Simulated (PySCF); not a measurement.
Consider trans-1,3-pentadiene, `C=C/C=C/C` (C5H8). Non-hydrogen atoms are numbered in `[CH2:1]=[CH:2]/[CH:3]=[CH:4]/[CH3:5]`.

These are calculated values, ωB97X-D3(BJ)/ma-def2-TZVP in PySCF (grid level 2) at geometries from PBE0-D3(BJ)/def2-SVP. Zero-point and thermal terms (298.15 K, 1 bar) come from unscaled PBE0-D3(BJ)/def2-SVP harmonic frequencies, with soft modes damped to free rotors in the entropy.

(1) What are the vertical and the adiabatic ionisation energy for forming the radical cation?

(2) Where does the unpaired spin of the relaxed radical cation sit?

(3) What oxidation potential follows in DMF (IEF-PCM), given that Fc+/Fc comes at 4.54 V absolute with this functional and basis?

(4) How far is −ε(HOMO) from the vertical value by ΔSCF?

Answers

(1) 8.50 eV vertical and 8.30 eV adiabatic, the latter with zero-point energy.

(2) C1 (alkene carbon) 0.51, C4 (alkene carbon) 0.37, C3 (alkene carbon) 0.14 (intrinsic atomic orbital populations).

(3) In the gas phase ΔG of oxidation is 8.277 eV, and solvation is -10.6 kJ/mol for the parent and -227.2 kJ/mol for the product, so the absolute potential is 6.03 V, or 1.49 V against Fc+/Fc. Fc+/Fc in DMF, 4.54 V, is ωB97X-D3(BJ)/ma-def2-TZVP on PBE0-D3(BJ)/def2-SVP structures with GFN2-xTB thermal terms. Benchmark calculations put it near 5.0 V in acetonitrile and DMSO, so it is about 0.5 V low, and the value against it can read up to that much too high. The solvent is electrostatics only, on gas-phase structures; the absolute scale refers to an electron at rest in vacuum.

(4) −ε(HOMO) = 8.67 eV, which is 0.17 eV above the ΔSCF value.

Timing: the PySCF run behind this (13 atoms in its input) took 11 min of wall time on one thread of Intel Xeon Platinum 8375C, with a peak memory of 0.82 GiB. The host was shared with other jobs.
